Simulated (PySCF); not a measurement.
**Nonlinear optical response: 3-chloropentane (CCC(Cl)CC, C5H11Cl)**

Geometry (Å), atoms numbered from 1 in this order:
```xyz
17

C    -3.132    1.156   -0.679
C    -1.836    0.365   -0.704
C    -0.582    1.203   -0.884
Cl   -0.651    2.059   -2.481
C     0.700    0.393   -0.797
C     1.976    1.214   -0.867
H    -3.998    0.492   -0.539
H    -3.271    1.707   -1.620
H    -3.136    1.890    0.143
H    -1.717   -0.189    0.244
H    -1.864   -0.394   -1.504
H    -0.564    2.016   -0.139
H     0.686   -0.365   -1.598
H     0.663   -0.162    0.157
H     2.024    1.948   -0.047
H     2.033    1.766   -1.816
H     2.864    0.569   -0.791
```

Method used: quadratic response CAM-B3LYP/def2-TZVPD first hyperpolarisability, Taylor convention, gas phase (PySCF). Geometry: PBE0-D3(BJ)/def2-SVP.

(1) Give β for the processes computed.

(2) Which lowest excitations, dipole and polarisabilities go with it?

Results:

(1) In au, Taylor convention; the vector part is βᵢ = ⅓ Σⱼ (βᵢⱼⱼ + βⱼᵢⱼ + βⱼⱼᵢ); β∥ is 3/5 of the vector part along the dipole, the dipole points from − to +:
```tsv
process	λ (nm)	β vector norm	β∥	β HRS	depolarisation ratio
static β(0;0,0)	∞	7.5	4.3	4.5	2.46
second harmonic β(−2ω;ω,ω)	1907	7.7	4.5	4.7	2.46
Pockels β(−ω;ω,0)	1907	7.5	4.3	–	–
second harmonic β(−2ω;ω,ω)	1064	8.4	5.0	5.1	2.46
Pockels β(−ω;ω,0)	1064	7.7	4.5	–	–
```

(2) S1 7.20 eV (f = 0.003); S2 7.23 eV (f = 0.003); S3 7.92 eV (f = 0.021); dipole 2.13 D; isotropic α 78.0 au static, 78.2 au at 1907 nm, 78.5 au at 1064 nm, 78.7 au at 953.5 nm, 80.2 au at 532 nm.

Time and hardware: the PySCF run behind this (17 atoms in its input) needed 79 s of wall time on one thread of Arm Neoverse V1, with a peak memory of 1.4 GiB. The host was shared with other jobs, which can slow a run.
